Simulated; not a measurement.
## Smallest direct gap on the k points sampled of Sb₂Os (Pnnm, No. 58) at several levels of theory

No measured value is used here.

| level (code) | value (eV) |
|---|---|
| LDA | 0.86 |
| PBEsol | 0.89 |
| r²SCAN | ? |
| HSE06 | 1.42 |
| r²SCAN0 | 2.22 |

### Question
Some entries are withheld; supply them.

### Answer

- r²SCAN, value (eV): 1.09

At these levels the smallest gap is indirect and lower: LDA 0.32, PBEsol 0.33, r²SCAN 0.53, HSE06 0.85, r²SCAN0 1.63 eV. Computed values are for a static lattice. Levels without +SOC have no spin–orbit coupling; where heavier elements are present it shifts gaps, mostly down, and can invert bands.  Values are at the measured cell. Cutoffs and k meshes differ between the levels. The program's density-functional and Hartree–Fock values are scalar-relativistic unless marked +SOC, with PAW data made under PBE.
